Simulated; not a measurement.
**Molecular dynamics of C2H2ClFO**

Input:

```yaml
crystal:
  periodic: [false, false, false]
  atoms:
    - { symbol: F, position_ang: [0.214009, -1.212817, 1.486716] }
    - { symbol: C, position_ang: [0.110749, -0.631137, 0.213249] }
    - { symbol: Cl, position_ang: [-0.114666, -1.786477, -1.084382] }
    - { symbol: C, position_ang: [-0.094801, 0.76057, 0.333588] }
    - { symbol: O, position_ang: [1.089257, 0.233651, -0.156493] }
    - { symbol: H, position_ang: [-0.029888, 1.161775, 1.354344] }
    - { symbol: H, position_ang: [-0.707049, 1.311914, -0.400622] }
basis:
  gaussian: { orbitals: def2-SVP }
hamiltonian:
  xc: pbe
md:
  timestep: 1.0
  n_steps: 150
  ensemble: nvt_langevin
  temperature: 200.0
  initial_velocities: maxwell_boltzmann
  seed: 911625
  friction: 0.01
scf:
  lower_state_search: "off"
```

Launched with:

```bash
$ dft run input.yaml --threads 1 --pin off --max-ram 2048MiB --backend cpu --events-out ev --progress --plain --runs-dir out
```

It goes on from the last frame of an earlier run, with new velocities.

Output, in part (one step line in 2, the closing report, with atoms numbered from 0):

```
md step     0: t =     0.00 fs  T =   171.4 K  F+E_penalty+E_count = -19369.76938135 eV  E_kin = 0.155112 eV  (18 SCF iters)
md step     2: t =     2.00 fs  T =   167.7 K  F+E_penalty+E_count = -19369.77103643 eV  E_kin = 0.151693 eV  (21 SCF iters)
md step     4: t =     4.00 fs  T =   280.6 K  F+E_penalty+E_count = -19369.85739852 eV  E_kin = 0.253878 eV  (22 SCF iters)
md step     6: t =     6.00 fs  T =   387.4 K  F+E_penalty+E_count = -19369.96347988 eV  E_kin = 0.350486 eV  (22 SCF iters)
md step     8: t =     8.00 fs  T =   426.1 K  F+E_penalty+E_count = -19370.02751754 eV  E_kin = 0.385563 eV  (22 SCF iters)
md step    10: t =    10.00 fs  T =   439.3 K  F+E_penalty+E_count = -19370.03273138 eV  E_kin = 0.397486 eV  (22 SCF iters)
md step    12: t =    12.00 fs  T =   416.5 K  F+E_penalty+E_count = -19370.01230078 eV  E_kin = 0.376850 eV  (21 SCF iters)
md step    14: t =    14.00 fs  T =   434.0 K  F+E_penalty+E_count = -19370.01712350 eV  E_kin = 0.392697 eV  (21 SCF iters)
md step    16: t =    16.00 fs  T =   576.7 K  F+E_penalty+E_count = -19370.07085707 eV  E_kin = 0.521840 eV  (21 SCF iters)
md step    18: t =    18.00 fs  T =   585.1 K  F+E_penalty+E_count = -19370.11821571 eV  E_kin = 0.529447 eV  (21 SCF iters)
md step    20: t =    20.00 fs  T =   570.7 K  F+E_penalty+E_count = -19370.12842765 eV  E_kin = 0.516402 eV  (21 SCF iters)
md step    22: t =    22.00 fs  T =   524.7 K  F+E_penalty+E_count = -19370.07926458 eV  E_kin = 0.474779 eV  (22 SCF iters)
md step    24: t =    24.00 fs  T =   437.0 K  F+E_penalty+E_count = -19370.01804521 eV  E_kin = 0.395376 eV  (21 SCF iters)
md step    26: t =    26.00 fs  T =   442.8 K  F+E_penalty+E_count = -19370.03381225 eV  E_kin = 0.400621 eV  (21 SCF iters)
md step    28: t =    28.00 fs  T =   524.3 K  F+E_penalty+E_count = -19370.10090392 eV  E_kin = 0.474404 eV  (21 SCF iters)
md step    30: t =    30.00 fs  T =   572.5 K  F+E_penalty+E_count = -19370.14674433 eV  E_kin = 0.518006 eV  (21 SCF iters)
md step    32: t =    32.00 fs  T =   563.3 K  F+E_penalty+E_count = -19370.12034556 eV  E_kin = 0.509656 eV  (21 SCF iters)
md step    34: t =    34.00 fs  T =   462.1 K  F+E_penalty+E_count = -19370.03959469 eV  E_kin = 0.418142 eV  (21 SCF iters)
md step    36: t =    36.00 fs  T =   410.6 K  F+E_penalty+E_count = -19369.97720773 eV  E_kin = 0.371479 eV  (21 SCF iters)
md step    38: t =    38.00 fs  T =   336.1 K  F+E_penalty+E_count = -19369.92913559 eV  E_kin = 0.304122 eV  (21 SCF iters)
md step    40: t =    40.00 fs  T =   329.5 K  F+E_penalty+E_count = -19369.91877228 eV  E_kin = 0.298128 eV  (22 SCF iters)
md step    42: t =    42.00 fs  T =   323.0 K  F+E_penalty+E_count = -19369.94325195 eV  E_kin = 0.292214 eV  (22 SCF iters)
md step    44: t =    44.00 fs  T =   318.6 K  F+E_penalty+E_count = -19369.94627068 eV  E_kin = 0.288296 eV  (22 SCF iters)
md step    46: t =    46.00 fs  T =   283.5 K  F+E_penalty+E_count = -19369.92318684 eV  E_kin = 0.256519 eV  (21 SCF iters)
md step    48: t =    48.00 fs  T =   276.6 K  F+E_penalty+E_count = -19369.90104518 eV  E_kin = 0.250313 eV  (22 SCF iters)
md step    50: t =    50.00 fs  T =   249.4 K  F+E_penalty+E_count = -19369.88156036 eV  E_kin = 0.225662 eV  (22 SCF iters)
md step    52: t =    52.00 fs  T =   249.9 K  F+E_penalty+E_count = -19369.88921328 eV  E_kin = 0.226148 eV  (21 SCF iters)
md step    54: t =    54.00 fs  T =   249.0 K  F+E_penalty+E_count = -19369.90328117 eV  E_kin = 0.225298 eV  (21 SCF iters)
md step    56: t =    56.00 fs  T =   263.6 K  F+E_penalty+E_count = -19369.93436312 eV  E_kin = 0.238519 eV  (22 SCF iters)
md step    58: t =    58.00 fs  T =   319.8 K  F+E_penalty+E_count = -19369.97667115 eV  E_kin = 0.289361 eV  (21 SCF iters)
md step    60: t =    60.00 fs  T =   342.2 K  F+E_penalty+E_count = -19370.00186002 eV  E_kin = 0.309607 eV  (21 SCF iters)
md step    62: t =    62.00 fs  T =   351.0 K  F+E_penalty+E_count = -19369.99432425 eV  E_kin = 0.317586 eV  (21 SCF iters)
md step    64: t =    64.00 fs  T =   310.1 K  F+E_penalty+E_count = -19369.95991671 eV  E_kin = 0.280540 eV  (21 SCF iters)
md step    66: t =    66.00 fs  T =   328.4 K  F+E_penalty+E_count = -19369.93391550 eV  E_kin = 0.297155 eV  (22 SCF iters)
md step    68: t =    68.00 fs  T =   359.8 K  F+E_penalty+E_count = -19369.95419044 eV  E_kin = 0.325591 eV  (22 SCF iters)
md step    70: t =    70.00 fs  T =   417.7 K  F+E_penalty+E_count = -19370.01366625 eV  E_kin = 0.377935 eV  (21 SCF iters)
md step    72: t =    72.00 fs  T =   437.8 K  F+E_penalty+E_count = -19370.05064264 eV  E_kin = 0.396163 eV  (21 SCF iters)
md step    74: t =    74.00 fs  T =   436.5 K  F+E_penalty+E_count = -19370.04851144 eV  E_kin = 0.394940 eV  (21 SCF iters)
md step    76: t =    76.00 fs  T =   378.3 K  F+E_penalty+E_count = -19370.03755942 eV  E_kin = 0.342292 eV  (21 SCF iters)
md step    78: t =    78.00 fs  T =   379.0 K  F+E_penalty+E_count = -19370.05509583 eV  E_kin = 0.342891 eV  (21 SCF iters)
md step    80: t =    80.00 fs  T =   430.3 K  F+E_penalty+E_count = -19370.09160022 eV  E_kin = 0.389365 eV  (21 SCF iters)
md step    82: t =    82.00 fs  T =   453.2 K  F+E_penalty+E_count = -19370.12389834 eV  E_kin = 0.410033 eV  (21 SCF iters)
md step    84: t =    84.00 fs  T =   455.2 K  F+E_penalty+E_count = -19370.13501214 eV  E_kin = 0.411910 eV  (21 SCF iters)
md step    86: t =    86.00 fs  T =   444.1 K  F+E_penalty+E_count = -19370.11854232 eV  E_kin = 0.401857 eV  (21 SCF iters)
md step    88: t =    88.00 fs  T =   434.0 K  F+E_penalty+E_count = -19370.09580400 eV  E_kin = 0.392682 eV  (21 SCF iters)
md step    90: t =    90.00 fs  T =   451.1 K  F+E_penalty+E_count = -19370.08931644 eV  E_kin = 0.408124 eV  (21 SCF iters)
md step    92: t =    92.00 fs  T =   489.1 K  F+E_penalty+E_count = -19370.09392769 eV  E_kin = 0.442505 eV  (21 SCF iters)
md step    94: t =    94.00 fs  T =   492.2 K  F+E_penalty+E_count = -19370.09389344 eV  E_kin = 0.445353 eV  (21 SCF iters)
md step    96: t =    96.00 fs  T =   416.0 K  F+E_penalty+E_count = -19370.04719861 eV  E_kin = 0.376380 eV  (21 SCF iters)
md step    98: t =    98.00 fs  T =   281.6 K  F+E_penalty+E_count = -19369.97152632 eV  E_kin = 0.254836 eV  (22 SCF iters)
md step   100: t =   100.00 fs  T =   243.4 K  F+E_penalty+E_count = -19369.90530237 eV  E_kin = 0.220278 eV  (22 SCF iters)
md step   102: t =   102.00 fs  T =   211.1 K  F+E_penalty+E_count = -19369.86672518 eV  E_kin = 0.191018 eV  (22 SCF iters)
md step   104: t =   104.00 fs  T =   228.2 K  F+E_penalty+E_count = -19369.89293251 eV  E_kin = 0.206499 eV  (21 SCF iters)
md step   106: t =   106.00 fs  T =   286.9 K  F+E_penalty+E_count = -19369.93583363 eV  E_kin = 0.259596 eV  (21 SCF iters)
md step   108: t =   108.00 fs  T =   284.9 K  F+E_penalty+E_count = -19369.96454935 eV  E_kin = 0.257802 eV  (21 SCF iters)
md step   110: t =   110.00 fs  T =   289.1 K  F+E_penalty+E_count = -19369.97265679 eV  E_kin = 0.261609 eV  (21 SCF iters)
md step   112: t =   112.00 fs  T =   279.5 K  F+E_penalty+E_count = -19369.95784164 eV  E_kin = 0.252894 eV  (22 SCF iters)
md step   114: t =   114.00 fs  T =   281.4 K  F+E_penalty+E_count = -19369.95582263 eV  E_kin = 0.254586 eV  (22 SCF iters)
md step   116: t =   116.00 fs  T =   295.4 K  F+E_penalty+E_count = -19369.99223019 eV  E_kin = 0.267286 eV  (22 SCF iters)
md step   118: t =   118.00 fs  T =   384.2 K  F+E_penalty+E_count = -19370.06954243 eV  E_kin = 0.347639 eV  (22 SCF iters)
md step   120: t =   120.00 fs  T =   444.4 K  F+E_penalty+E_count = -19370.13663410 eV  E_kin = 0.402115 eV  (21 SCF iters)
md step   122: t =   122.00 fs  T =   504.6 K  F+E_penalty+E_count = -19370.18864884 eV  E_kin = 0.456553 eV  (21 SCF iters)
md step   124: t =   124.00 fs  T =   510.7 K  F+E_penalty+E_count = -19370.19025491 eV  E_kin = 0.462096 eV  (21 SCF iters)
md step   126: t =   126.00 fs  T =   505.2 K  F+E_penalty+E_count = -19370.17012098 eV  E_kin = 0.457076 eV  (21 SCF iters)
md step   128: t =   128.00 fs  T =   459.1 K  F+E_penalty+E_count = -19370.13560855 eV  E_kin = 0.415376 eV  (21 SCF iters)
md step   130: t =   130.00 fs  T =   380.0 K  F+E_penalty+E_count = -19370.09192812 eV  E_kin = 0.343830 eV  (21 SCF iters)
md step   132: t =   132.00 fs  T =   356.7 K  F+E_penalty+E_count = -19370.07221580 eV  E_kin = 0.322778 eV  (21 SCF iters)
md step   134: t =   134.00 fs  T =   354.7 K  F+E_penalty+E_count = -19370.04869635 eV  E_kin = 0.320902 eV  (21 SCF iters)
md step   136: t =   136.00 fs  T =   354.3 K  F+E_penalty+E_count = -19370.03844832 eV  E_kin = 0.320549 eV  (21 SCF iters)
md step   138: t =   138.00 fs  T =   380.7 K  F+E_penalty+E_count = -19370.05186843 eV  E_kin = 0.344473 eV  (21 SCF iters)
md step   140: t =   140.00 fs  T =   380.1 K  F+E_penalty+E_count = -19370.06010230 eV  E_kin = 0.343954 eV  (21 SCF iters)
md step   142: t =   142.00 fs  T =   413.3 K  F+E_penalty+E_count = -19370.07439676 eV  E_kin = 0.373990 eV  (21 SCF iters)
md step   144: t =   144.00 fs  T =   364.1 K  F+E_penalty+E_count = -19370.06184867 eV  E_kin = 0.329418 eV  (21 SCF iters)
md step   146: t =   146.00 fs  T =   313.4 K  F+E_penalty+E_count = -19370.01561620 eV  E_kin = 0.283557 eV  (21 SCF iters)
md step   148: t =   148.00 fs  T =   226.7 K  F+E_penalty+E_count = -19369.95641739 eV  E_kin = 0.205132 eV  (22 SCF iters)
md step   150: t =   150.00 fs  T =   171.4 K  F+E_penalty+E_count = -19369.89438702 eV  E_kin = 0.155099 eV  (22 SCF iters)
Total energy: -19369.89440917 eV, -711.8304901510 hartree
Atom 0 at    -0.227660    -0.912748     1.446321 Å, force    -0.962772    -1.008565     1.072729 eV/Å
Atom 1 at     0.211479    -0.354626     0.336993 Å, force     0.698970    -0.868129     0.364921 eV/Å
Atom 2 at     0.054356    -1.586773    -1.006076 Å, force     0.647952     0.525935     0.384237 eV/Å
Atom 3 at    -0.020235     1.023044     0.072727 Å, force     0.047989     0.375258    -0.528211 eV/Å
Atom 4 at     1.289208     0.472385     0.635970 Å, force    -1.024486     0.127904    -1.854975 eV/Å
Atom 5 at    -0.677808     1.544959     0.799826 Å, force     0.373865     0.284589    -0.264045 eV/Å
Atom 6 at    -0.043426     1.231547    -1.034157 Å, force     0.218483     0.563007     0.825344 eV/Å
Dipole moment:    -0.285757     0.313990    -0.122935 e Å
```

All steps were run. The mean temperature of the second half is 86 % above the set value. A run of 0.15 ps of so small a system gives no equilibrium averages.

The same pairs are bonded in the first frame and the last. Pairs count as bonded within 1.25 times the sum of covalent radii (0.12 Å more for H–H).

Last frame:

```xyz
7
Properties=species:S:1:pos:R:3
F -0.228 -0.913 1.446
C 0.211 -0.355 0.337
Cl 0.054 -1.587 -1.006
C -0.020 1.023 0.073
O 1.289 0.472 0.636
H -0.678 1.545 0.800
H -0.043 1.232 -1.034
```

The run took 110 s on 1 thread of Intel(R) Xeon(R) 6975P-C (Granite Rapids), with other jobs on the host, peak memory 0.11 GiB.
